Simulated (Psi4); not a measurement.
# B3LYP/def2-SVPD run of BPH6 (SMILES [BH3-][PH3+])

What is the vertical electron affinity of BPH6 at B3LYP/def2-SVPD? The job is set up through a Python script.

The calculation is run with Psi4 1.11.

1 further run of the same task is left out (set aside as unsound or not needed).

### Step 1. The structure to begin with

BPH6 has 8 atoms, charge 0, and is taken as a singlet. SMILES: `[BH3-][PH3+]`. The coordinates come from a PBE0-D4/def2-TZVP relaxation.

Bond lengths: B1–P2 1.910 Å, B1–H3 1.209 Å, B1–H4 1.209 Å, B1–H5 1.209 Å, P2–H6 1.408 Å, P2–H7 1.409 Å, P2–H8 1.408 Å. Some angles: B1–P2–H6 118.0°, B1–P2–H7 118.1°, B1–P2–H8 118.0°, P2–B1–H3 103.8°, P2–B1–H4 103.8°, P2–B1–H5 103.8°, H6–P2–H7 99.7°, H6–P2–H8 99.7°, H7–P2–H8 99.7°, H3–B1–H4 114.5°.

### Step 2. Energy and forces at B3LYP/def2-SVPD

The input, calc.py:

```python
import psi4

psi4.set_memory(1600000000)
psi4.set_num_threads(1)
psi4.set_output_file('bh6p.out', False)

geom = psi4.geometry("""
B
P 1 1.910234
H 1 1.209149 2 103.78266
H 1 1.209077 3 114.50423 2 112.45937
H 1 1.209159 4 114.502 3 -135.11661
H 2 1.408393 1 118.03282 4 -179.98103
H 2 1.408511 6 99.69246 1 129.17104
H 2 1.408497 6 99.69328 7 101.6758
symmetry c1
""")

options = {'basis': 'def2-SVPD', 'puream': True, 'e_convergence': 1e-09, 'd_convergence': 1e-08, 'scf_type': 'pk', 'dft_radial_points': 99, 'dft_spherical_points': 590}
psi4.set_options(options)

E, wfn = psi4.gradient("b3lyp", return_wfn=True)
psi4.oeprop(wfn, "MULLIKEN_CHARGES", "DIPOLE", "WIBERG_LOWDIN_INDICES", title="B3LYP")
print('gradient / Eh bohr^-1')
print(E.np.round(6))
print(f'energy = {wfn.energy():.10f} Eh')
for k, v in sorted(psi4.core.scalar_variables().items()):
    print(f'{k:45s} {v:18.10f}')
```

On the command line:

```console
$ python calc.py
```

bh6p.out:

```text
Psi4 1.11 release

gradient() will perform analytic gradient computation.

   => Loading Basis Set <=

    Name: DEF2-SVPD
    Role: ORBITAL
    Keyword: BASIS

         ---------------------------------------------------------
                                   SCF
                              RKS Reference
                        1 Threads,   1525 MiB Core
         ---------------------------------------------------------

  ==> Geometry <==

    Molecular point group: c1
    Full point group: C1

    Geometry (in Angstrom), charge = 0, multiplicity = 1:

       Center              X                  Y                   Z               Mass
    ------------   -----------------  -----------------  -----------------  -----------------
         B           -0.000012204037    -0.000013390931    -1.375668397791    11.009305360000
         P           -0.000012204037    -0.000013390931     0.534565602209    30.973761998420
         H           -0.000012204037     1.174319886921    -1.663735502355     1.007825032230
         H           -1.016740799915    -0.587183035159    -1.664393116422     1.007825032230
         H            1.017112756991    -0.586946543232    -1.663820745802     1.007825032230
         H            1.076314652837     0.622050072253     1.196478275749     1.007825032230
         H            0.000527858559    -1.242921489312     1.197198535614     1.007825032230
         H           -1.076693879665     0.621238935867     1.196884192332     1.007825032230

  Running in c1 symmetry.

  Rotational constants: A =      1.90682  B =      0.36014  C =      0.36014 [cm^-1]
  Rotational constants: A =  57165.04201  B =  10796.70654  C =  10796.69347 [MHz]
  Nuclear repulsion =   59.544512680838281

  Charge       = 0
  Multiplicity = 1
  Electrons    = 26
  Nalpha       = 13
  Nbeta        = 13

  ==> Algorithm <==

  SCF Algorithm Type is PK.
  DIIS enabled.
  MOM disabled.
  Fractional occupation disabled.
  Guess Type is SAD.
  Energy threshold   = 1.00e-09
  Density threshold  = 1.00e-08
  Integral threshold = 1.00e-12

  ==> Primary Basis <==

  Basis Set: DEF2-SVPD
    Blend: DEF2-SVPD
    Number of shells: 42
    Number of basis functions: 92
    Number of Cartesian functions: 96
    Spherical Harmonics?: true
    Max angular momentum: 2

  ==> DFT Potential <==

   => LibXC <=

    Version 7.1.2

   => Composite Functional: B3LYP <=

    B3LYP Hyb-GGA Exchange-Correlation Functional

    Deriv               =              1
    GGA                 =           TRUE
    Meta                =          FALSE

    Exchange Hybrid     =           TRUE
    MP2 Hybrid          =          FALSE

   => Exchange Functionals <=

    0.0800   Slater exchange
    0.7200         Becke 88

   => Exact (HF) Exchange <=

    0.2000               HF

   => Correlation Functionals <=

    0.1900   Vosko, Wilk & Nusair (VWN5_RPA)
    0.8100   Lee, Yang & Parr

   => LibXC Density Thresholds  <==

    XC_HYB_GGA_XC_B3LYP:  1.00E-15

   => Molecular Quadrature <=

    Radial Scheme          =       TREUTLER
    Pruning Scheme         =           NONE
    Nuclear Scheme         =       TREUTLER

    Blocking Scheme        =         OCTREE
    BS radius alpha        =              1
    Pruning alpha          =              1
    Radial Points          =             99
    Spherical Points       =            590
    Total Points           =         447144
    Total Blocks           =           3175
    Max Points             =            256
    Max Functions          =             92
    Weights Tolerance      =       1.00E-15

  ==> Integral Setup <==

  Using in-core PK algorithm.
   Calculation information:
      Number of atoms:                   8
      Number of AO shells:              42
      Number of primitives:             70
      Number of atomic orbitals:        96
      Number of basis functions:        92

      Integral cutoff                 1.00e-12
      Number of threads:                 1

  Performing in-core PK
  Using 18305562 doubles for integral storage.
  We computed 406923 shell quartets total.
  Whereas there are 408156 unique shell quartets.

  ==> DiskJK: Disk-Based J/K Matrices <==

    J tasked:                  Yes
    K tasked:                  Yes
    wK tasked:                  No
    Memory [MiB]:              546
    Schwarz Cutoff:          1E-12

  Cached 50.0% of DFT collocation blocks in 0.556 [GiB].

  Minimum eigenvalue in the overlap matrix is 3.2457263803E-04.
  Reciprocal condition number of the overlap matrix is 3.8860826981E-05.
    Using symmetric orthogonalization.

  ==> Pre-Iterations <==

  SCF Guess: Superposition of Atomic Densities via on-the-fly atomic UHF (no occupation information).

   -------------------------
    Irrep   Nso     Nmo
   -------------------------
     A         92      92
   -------------------------
    Total      92      92
   -------------------------

  ==> Iterations <==

                        Total Energy        Delta E     RMS |[F,P]|

   @RKS iter SAD:  -369.32891509265659   -3.69329e+02   0.00000e+00
   @RKS iter   1:  -369.48909721218683   -1.60182e-01   5.55155e-03 DIIS/ADIIS
   @RKS iter   2:  -369.43390213579573    5.51951e-02   5.94987e-03 DIIS/ADIIS
   @RKS iter   3:  -369.68603742773661   -2.52135e-01   3.69298e-04 DIIS/ADIIS
   @RKS iter   4:  -369.68692299909861   -8.85571e-04   1.09737e-04 DIIS/ADIIS
   @RKS iter   5:  -369.68699914321297   -7.61441e-05   2.33092e-05 DIIS
   @RKS iter   6:  -369.68700196943723   -2.82622e-06   5.08768e-06 DIIS
   @RKS iter   7:  -369.68700212358266   -1.54145e-07   6.25290e-07 DIIS
   @RKS iter   8:  -369.68700212634269   -2.76003e-09   9.44749e-08 DIIS
   @RKS iter   9:  -369.68700212641716   -7.44649e-11   6.91075e-09 DIIS
  Energy and wave function converged.

  ==> Post-Iterations <==

   Electrons on quadrature grid:
      Ntotal   =   26.0000001280 ; deviation = 1.280e-07

    Orbital Energies [Eh]
    ---------------------

    Doubly Occupied:

       1A    -77.125808     2A     -6.697567     3A     -6.617737
       4A     -4.783943     5A     -4.783943     6A     -4.780332
       7A     -0.707487     8A     -0.504944     9A     -0.443550
      10A     -0.443530    11A     -0.323594    12A     -0.308306
      13A     -0.308298

    Virtual:

      14A     -0.007243    15A      0.009449    16A      0.009452
      17A      0.022781    18A      0.074218    19A      0.074230
      20A      0.079049    21A      0.113111    22A      0.113121
      23A      0.122480    24A      0.146308    25A      0.146311
      26A      0.160138    27A      0.160142    28A      0.186335
      29A      0.235346    30A      0.262261    31A      0.262273
      32A      0.267919    33A      0.268530    34A      0.290474
      35A      0.290494    36A      0.310076    37A      0.317794
      38A      0.317807    39A      0.333235    40A      0.348312
      41A      0.348334    42A      0.365528    43A      0.403691
      44A      0.403704    45A      0.423391    46A      0.462049
      47A      0.487323    48A      0.487363    49A      0.498652
      50A      0.498684    51A      0.499555    52A      0.637571
      53A      0.637581    54A      0.646306    55A      0.682254
      56A      0.682297    57A      0.696206    58A      0.782001
      59A      0.782029    60A      0.782961    61A      0.864178
      62A      0.903492    63A      0.903501    64A      1.002670
      65A      1.002724    66A      1.041861    67A      1.086846
      68A      1.086939    69A      1.162677    70A      1.259532
      71A      1.259570    72A      1.519692    73A      1.555200
      74A      1.555223    75A      1.629044    76A      1.629080
      77A      1.651997    78A      1.654003    79A      1.771908
      80A      1.771938    81A      1.829961    82A      1.954608
      83A      1.969297    84A      1.969463    85A      2.161465
      86A      2.218023    87A      2.218082    88A      2.304304
      89A      2.304327    90A      2.586902    91A      2.653673
      92A      2.653730

    Final Occupation by Irrep:
              A
    DOCC [    13 ]
    NA   [    13 ]
    NB   [    13 ]

  @RKS Final Energy:  -369.68700212641716

   => Energetics <=

    Nuclear Repulsion Energy =             59.5445126808382810
    One-Electron Energy =                -625.8160106129455471
    Two-Electron Energy =                 220.3970684554593333
    DFT Exchange-Correlation Energy =     -23.8125726497691232
    Empirical Dispersion Energy =           0.0000000000000000
    VV10 Nonlocal Energy =                  0.0000000000000000
    Total Energy =                       -369.6870021264170418

Computation Completed

Properties will be evaluated at   0.000000,   0.000000,   0.000000 [a0]

Properties computed using the SCF density matrix

 Multipole Moments:

 ------------------------------------------------------------------------------------
     Multipole            Electronic (a.u.)      Nuclear  (a.u.)        Total (a.u.)
 ------------------------------------------------------------------------------------

 L = 1.  Multiply by 2.5417464519 to convert [e a0] to [Debye]
 Dipole X            :         -0.0005105            0.0004995           -0.0000110
 Dipole Y            :         -0.0005391            0.0005480            0.0000089
 Dipole Z            :          2.0824167           -0.4936840            1.5887327
 Magnitude           :                                                    1.5887327

 ------------------------------------------------------------------------------------

	total time  =         13 seconds =       0.22 minutes

         ------------------------------------------------------------
                                   SCF GRAD
         ------------------------------------------------------------

  ==> Geometry <==

    Molecular point group: c1
    Full point group: C1

    Geometry (in Angstrom), charge = 0, multiplicity = 1:

       Center              X                  Y                   Z               Mass
    ------------   -----------------  -----------------  -----------------  -----------------
         B           -0.000012204037    -0.000013390931    -1.375668397791    11.009305360000
         P           -0.000012204037    -0.000013390931     0.534565602209    30.973761998420
         H           -0.000012204037     1.174319886921    -1.663735502355     1.007825032230
         H           -1.016740799915    -0.587183035159    -1.664393116422     1.007825032230
         H            1.017112756991    -0.586946543232    -1.663820745802     1.007825032230
         H            1.076314652837     0.622050072253     1.196478275749     1.007825032230
         H            0.000527858559    -1.242921489312     1.197198535614     1.007825032230
         H           -1.076693879665     0.621238935867     1.196884192332     1.007825032230

  Nuclear repulsion =   59.544512680838281

  ==> Basis Set <==

  Basis Set: DEF2-SVPD
    Blend: DEF2-SVPD
    Number of shells: 42
    Number of basis functions: 92
    Number of Cartesian functions: 96
    Spherical Harmonics?: true
    Max angular momentum: 2

  ==> DirectJKGrad: Integral-Direct SCF Gradients <==

    Gradient:                    1
    J tasked:                  Yes
    K tasked:                  Yes
    wK tasked:                  No
    Integrals threads:           1
    Schwarz Cutoff:          1E-12

  ==> DFT Potential <==

   => LibXC <=

    Version 7.1.2

   => Composite Functional: B3LYP <=

    B3LYP Hyb-GGA Exchange-Correlation Functional

    Deriv               =              1
    GGA                 =           TRUE
    Meta                =          FALSE

    Exchange Hybrid     =           TRUE
    MP2 Hybrid          =          FALSE

   => Exchange Functionals <=

    0.0800   Slater exchange
    0.7200         Becke 88

   => Exact (HF) Exchange <=

    0.2000               HF

   => Correlation Functionals <=

    0.1900   Vosko, Wilk & Nusair (VWN5_RPA)
    0.8100   Lee, Yang & Parr

   => LibXC Density Thresholds  <==

    XC_HYB_GGA_XC_B3LYP:  1.00E-15

   => Molecular Quadrature <=

    Radial Scheme          =       TREUTLER
    Pruning Scheme         =           NONE
    Nuclear Scheme         =       TREUTLER

    Blocking Scheme        =         OCTREE
    BS radius alpha        =              1
    Pruning alpha          =              1
    Radial Points          =             99
    Spherical Points       =            590
    Total Points           =         447144
    Total Blocks           =           3175
    Max Points             =            256
    Max Functions          =             92
    Weights Tolerance      =       1.00E-15

  -Total Gradient:
     Atom            X                  Y                   Z
    ------   -----------------  -----------------  -----------------
       1       -0.000029100898    -0.000002257602     0.004498317094
       2        0.000040670480     0.000019059743    -0.003521355252
       3        0.000000807843    -0.003094945372     0.001327390282
       4        0.002699131182     0.001557631836     0.001324209559
       5       -0.002677403298     0.001542573988     0.001328213337
       6       -0.002964885707    -0.001712437872    -0.001668008266
       7       -0.000002785096     0.003385457901    -0.001640255111
       8        0.002933407481    -0.001695166287    -0.001648286057

	total time  =          5 seconds =       0.08 minutes

Properties will be evaluated at   0.000000,   0.000000,   0.000000 [a0]

Properties computed using the B3LYP density matrix

 Multipole Moments:

 ------------------------------------------------------------------------------------
     Multipole            Electronic (a.u.)      Nuclear  (a.u.)        Total (a.u.)
 ------------------------------------------------------------------------------------

 L = 1.  Multiply by 2.5417464519 to convert [e a0] to [Debye]
 Dipole X            :         -0.0005105            0.0004995           -0.0000110
 Dipole Y            :         -0.0005391            0.0005480            0.0000089
 Dipole Z            :          2.0824167           -0.4936840            1.5887327
 Magnitude           :                                                    1.5887327

 ------------------------------------------------------------------------------------
  Mulliken Charges: (a.u.)
   Center  Symbol    Alpha    Beta     Spin     Total
       1     B     3.19343  3.19343  0.00000 -1.38686
       2     P     7.63806  7.63806  0.00000 -0.27611
       3     H     0.32931  0.32931  0.00000  0.34138
       4     H     0.32926  0.32926  0.00000  0.34149
       5     H     0.32931  0.32931  0.00000  0.34137
       6     H     0.39356  0.39356  0.00000  0.21288
       7     H     0.39353  0.39353  0.00000  0.21293
       8     H     0.39354  0.39354  0.00000  0.21292

   Total alpha = 13.00000, Total beta = 13.00000, Total charge =  0.00000

  Wiberg Bond Indices using Orthogonal Lowdin Orbitals:

  Irrep: 1 Size: 8 x 8

                 1                   2                   3                   4                   5

    1     0.00000000000000     1.15500909427077     0.88709440632269     0.88720737948141     0.88711245444413
    2     1.15500909427077     0.00000000000000     0.20959942109168     0.20947126334111     0.20957717546352
    3     0.88709440632269     0.20959942109168     0.00000000000000     0.15326443360434     0.15325111771480
    4     0.88720737948141     0.20947126334111     0.15326443360434     0.00000000000000     0.15326919709712
    5     0.88711245444413     0.20957717546352     0.15325111771480     0.15326919709712     0.00000000000000
    6     0.13109404645943     1.00599755757148     0.00797836903614     0.01598969124250     0.00797392359682
    7     0.13104952183486     1.00598704483908     0.01600033989847     0.00795953241001     0.00796920117652
    8     0.13106591490545     1.00597714788857     0.00797055582920     0.00796508438997     0.01599978912753

                 6                   7                   8

    1     0.13109404645943     0.13104952183486     0.13106591490545
    2     1.00599755757148     1.00598704483908     1.00597714788857
    3     0.00797836903614     0.01600033989847     0.00797055582920
    4     0.01598969124250     0.00795953241001     0.00796508438997
    5     0.00797392359682     0.00796920117652     0.01599978912753
    6     0.00000000000000     0.13088258223037     0.13087924085866
    7     0.13088258223037     0.00000000000000     0.13088035468298
    8     0.13087924085866     0.13088035468298     0.00000000000000

  Atomic Valences:

 #  #
 Irrep: 1
      1:    4.209632817718719
      2:    4.801618704466198
      3:    1.435158643497310
      4:    1.435126581566445
      5:    1.435152858620431
      6:    1.430795410995403
      7:    1.430728577072293
      8:    1.430738087682363
```

On the terminal:

```text
gradient / Eh bohr^-1
[[-2.900e-05 -2.000e-06  4.498e-03]
 [ 4.100e-05  1.900e-05 -3.521e-03]
 [ 1.000e-06 -3.095e-03  1.327e-03]
 [ 2.699e-03  1.558e-03  1.324e-03]
 [-2.677e-03  1.543e-03  1.328e-03]
 [-2.965e-03 -1.712e-03 -1.668e-03]
 [-3.000e-06  3.385e-03 -1.640e-03]
 [ 2.933e-03 -1.695e-03 -1.648e-03]]
energy = -369.6870021264 Eh
CURRENT ENERGY                                   -369.6870021264
CURRENT REFERENCE ENERGY                         -369.6870021264
DD SOLVATION ENERGY                                 0.0000000000
DFT FUNCTIONAL TOTAL ENERGY                      -369.6870021264
DFT TOTAL ENERGY                                 -369.6870021264
DFT VV10 ENERGY                                     0.0000000000
DFT XC ENERGY                                     -23.8125726498
GRID ELECTRONS ALPHA                               13.0000000640
GRID ELECTRONS BETA                                13.0000000640
GRID ELECTRONS TOTAL                               26.0000001280
NUCLEAR REPULSION ENERGY                           59.5445126808
ONE-ELECTRON ENERGY                              -625.8160106129
PCM POLARIZATION ENERGY                             0.0000000000
PE ENERGY                                           0.0000000000
SCF ITERATION ENERGY                             -369.6870021264
SCF ITERATIONS                                      9.0000000000
SCF TOTAL ENERGY                                 -369.6870021264
TWO-ELECTRON ENERGY                               220.3970684555
XC GRID RADIAL POINTS                              99.0000000000
XC GRID SPHERICAL POINTS                          590.0000000000
XC GRID TOTAL POINTS                           447144.0000000000
```

It took 19 s on 1 thread of AMD EPYC 7R43 (Zen 3), shared host; peak memory 0.93 GiB.

(Continued in part 2 of 2.)
